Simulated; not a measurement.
Results of B3LYP (VWN-RPA form) (PAW) for antifluorite Na2Se.

Run with plane-wave cutoff 460 eV, 6×6×6 k mesh, Fermi–Dirac smearing 0.01 eV, scalar-relativistic PAW data made under PBE.

The direct gap at Γ against volume; x = 100 ln(V/26.731 Å³). One gap is withheld.

```
V (Å³/atom)      x  gap (eV)
-----------  -----  --------
25.395       -5.13     3.490
26.009       -2.74     3.411
26.731        0.00     3.324
27.400        2.47     3.247
28.068        4.88         ?
```

**Question.** Fit a straight line to the rows shown, give the volume deformation potential and predict the withheld gap.

**Answer.** Means of the 4 rows: x̄ = -1.350, ȳ = 3.3680 eV. Σ(x − x̄)(y − ȳ) = -1.0426 and Σ(x − x̄)² = 32.635, so the slope is -0.0319 eV per unit of x, and dE_g/d ln V = -3.2 eV. At x = 4.88: 3.3680 + (-0.0319) × (4.88 − (-1.350)) = 3.169 eV. The run gives 3.174 eV, 0.005 eV above the line.

Spin–orbit coupling is not included.
